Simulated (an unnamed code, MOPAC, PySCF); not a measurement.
Species: CCl3 (charge -1, singlet). SMILES: Cl[C-](Cl)Cl
Structure (B3LYP-D3(BJ)/def2-TZVP (unnamed code) minimum search):
```xyz
4

C      0.0197    -0.0080     0.7335
Cl    -0.0125     1.7298    -0.0672
Cl     1.4996    -0.8543    -0.1359
Cl    -1.4940    -0.8727    -0.0557
```
Charge -1, spin multiplicity 1.

Unscaled harmonic wavenumbers (cm⁻¹) in rising order, each level at the stationary point that it reaches from this structure (no distance between atoms moves by over 0.3 Å); the order of modes can differ between levels, and a negative number is imaginary. B3LYP-D3(BJ)/def2-TZVP (PySCF, at the structure above): 205, 205, 278, 466, 466, 558.

PM3 (MOPAC): 230, 230, 329, 522, 522, 534. Zero-point energy 3.4 against 3.1 kcal/mol; where all levels lie over 400 cm⁻¹, the wavenumbers are on average 1.067 times those of B3LYP-D3(BJ)/def2-TZVP.

PM6 (MOPAC): 206, 206, 294, 586, 632, 632. Zero-point energy 3.7 against 3.1 kcal/mol; where all levels lie over 400 cm⁻¹, the wavenumbers are on average 1.250 times those of B3LYP-D3(BJ)/def2-TZVP.

HF/6-31G* (unnamed code): 243, 243, 327, 534, 534, 599. Zero-point energy 3.5 against 3.1 kcal/mol; where all levels lie over 400 cm⁻¹, the wavenumbers are on average 1.122 times those of B3LYP-D3(BJ)/def2-TZVP.
